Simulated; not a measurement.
**Structure relaxation of Rh₃Pb**

Computed with an electronic-structure code, DFT PBE, scalar-relativistic, plane waves, PAW. Cutoff 420 eV, Γ-centred k mesh, Gaussian smearing, no spin polarisation in the final step.

Rh₃Pb was placed on the Ni3Sn (D0_19) structure type (P6_3/mmc, No. 194), with Pb in place of Sn, Rh in place of Ni, at a guessed volume.

```xyz
8
Lattice="5.6942 0.0000 0.0000 -2.8471 4.9313 0.0000 0.0000 0.0000 4.5704" Properties=species:S:1:pos:R:3 pbc="T T T"
Rh    2.8471    3.2842    1.1426
Rh   -1.4207    4.1078    3.4278
Rh    1.4264    0.8235    1.1426
Rh    0.0000    1.6470    3.4278
Rh    4.2678    0.8235    1.1426
Rh    1.4207    4.1078    3.4278
Pb    0.0000    3.2875    1.1426
Pb    2.8471    1.6438    3.4278
```

Cell and atoms relax at zero pressure; the relaxation can't lower the symmetry of the start. After a coarse first stage the cell is made exact in the group found at 0.06 Å.

Formation energies are uncorrected and refer to the elements' standard structures at the same level.

Question: Describe the relaxed structure.

Answer: It keeps P6_3/mmc (No. 194). The result has the Ni3Sn (D0_19) structure. Conventional cell: a = 5.751 Å, c = 4.553 Å. Around Rh lie 6 Rh at 2.76–2.78 Å, 4 Pb at 2.86–2.88 Å and 2 Rh at 3.00 Å; around Pb lie 12 Rh at 2.86–2.88 Å.

Space group P6_3/mmc (No. 194). a = 5.751 Å, b = 5.751 Å, c = 4.553 Å, α = 90.00°, β = 90.00°, γ = 120.00°
```csv
atom,site,symmetry,x,y,z
Rh,6h,mm2,0.8403,0.6805,0.2500
Pb,2c,-6m2,0.3333,0.6667,0.2500
```

Question: What are its volume, energy, density and gap?

Answer: The volume per atom is 16.30 Å³. The density is 13.14 g/cm³, the energy over the elements is 0.07 eV/atom and the gap on the 12×12×8 mesh is 0 eV (a metal).

The final run used a 12×12×8 mesh on its 8-atom cell and 0.10 eV smearing. For metals, differences of a few meV/atom aren't resolved. Spin–orbit coupling is left out. Symmetry constrained the relaxation, so the result can be a saddle point.

Cost: 3 runs of about 6.8 core-minutes in all, on Arm Neoverse V1 (shared hosts).